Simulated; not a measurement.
Zinc-blende HgS (metastable phase), treated with HSE06-D3(BJ) (PAW).

Run with plane-wave cutoff 460 eV, 8×8×8 k mesh, Fermi–Dirac smearing 0.01 eV, scalar-relativistic PAW data made under PBE.

The cell is scaled about its equilibrium volume:

```json
[
 {"V (Å³/atom)": "23.628", "P (GPa)": "4.09", "direct gap at Γ (eV)": "0.507"},
 {"V (Å³/atom)": "24.249", "P (GPa)": "1.99", "direct gap at Γ (eV)": "0.470"},
 {"V (Å³/atom)": "24.871", "P (GPa)": "0.17", "direct gap at Γ (eV)": "0.432"},
 {"V (Å³/atom)": "25.489", "P (GPa)": "-1.40", "direct gap at Γ (eV)": "0.394"},
 {"V (Å³/atom)": "26.115", "P (GPa)": "-2.77", "direct gap at Γ (eV)": "0.354"}
]
```

A straight line through the gaps at Γ against ln V gives a volume deformation potential dE_g(Γ)/d ln V of -1.5 eV: the gap at Γ widens under compression.

Spin–orbit coupling is not included.
